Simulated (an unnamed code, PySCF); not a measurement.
Gas-phase reaction in SMILES: C[SiH3] [methylsilane] + [H][H] (H2) -> C (CH4) + [SiH4] (SiH4)
Each molecule is optimised on its own at B3LYP-D3(BJ)/def2-TZVP (unnamed code).
Geometry of the first species:
SMILES: C[SiH3]
```xyz
8

C      0.0034    -0.0064    -1.2421
Si    -0.0017     0.0033     0.6340
H      0.0118    -1.0282    -1.6256
H     -0.8824     0.4951    -1.6359
H      0.8840     0.5079    -1.6311
H     -0.0132     1.3943     1.1492
H     -1.2005    -0.6969     1.1567
H      1.2042    -0.6795     1.1632
```

Wanted: energy of full hydrogenation (enthalpy at 298 K, with B3LYP-D3(BJ) rigid-rotor harmonic-oscillator terms from PySCF), in kcal/mol. Valence correlation only, unless marked. No spin-orbit coupling. Non-relativistic. FCI takes restricted orbitals. Basis-set limits of correlation are two-point, X^-3; Hartree-Fock from the larger set. [CCSD(T)-MP2]/basis is that difference in the basis named.

From measured enthalpies of formation at 298 K: -2.6 kcal/mol (C[SiH3] -7.0, G2/97 table; [H][H] (H2) 0.0, ATcT 1.112; C (CH4) -17.8, ATcT 1.112; [SiH4] (SiH4) 8.2, G2/97 table). It holds spin-orbit effects, which the calculations lack, and core correlation, which the frozen-core levels lack. This is an older compilation, not checked against later work.

```tsv
level	program	energy of full hydrogenation (kcal/mol)	error against measurement
HF/6-31G	unnamed code	-9.4	-6.8
HF/aug-cc-pV(D+d)Z	unnamed code	-10.1	-7.5
BLYP/def2-TZVPD	unnamed code	-6.0	-3.4
revPBE/def2-TZVPD	unnamed code	-4.7	-2.1
BP86-D4/def2-TZVPD	PySCF + dftd4	-3.5	-0.9
TPSS-D4/def2-TZVPD	PySCF + dftd4	-4.3	-1.7
r2SCAN/def2-TZVPD	unnamed code	-3.7	-1.1
B97M-V/def2-TZVPD	unnamed code	-5.0	-2.4
PBE0/def2-TZVP	unnamed code	-4.8	-2.2
PBE0/def2-TZVPD	unnamed code	-4.8	-2.2
TPSSh-D3(BJ)/def2-TZVPD	PySCF + dftd3	-4.6	-2.0
TPSSh-D4/def2-TZVPD	PySCF + dftd4	-4.6	-2.0
MP2/6-31G	unnamed code	-4.3	-1.7
MP2/def2-SVPD	unnamed code	-5.9	-3.3
SCS-MP2/aug-cc-pV(D+d)Z	unnamed code	-6.3	-3.7
CCSD/6-31G*	unnamed code	-4.7	-2.1
CCSD(T)/cc-pV(T+d)Z	unnamed code	-4.6	-2.0
FCI/STO-3G	unnamed code	-2.1	0.5
RI-MP2/CBS(def2-TZVPPD,def2-QZVPPD)+[CCSD(T)-MP2]/def2-SVPD	unnamed code	-4.2	-1.6
RI-MP2/CBS(def2-TZVPP,def2-QZVPP)+[CCSD(T)-MP2]/def2-TZVPP	unnamed code	-4.0	-1.4
RI-MP2/CBS(def2-TZVPPD,def2-QZVPPD)+[CCSD(T)-MP2]/def2-TZVPPD	unnamed code	-4.0	-1.4
```
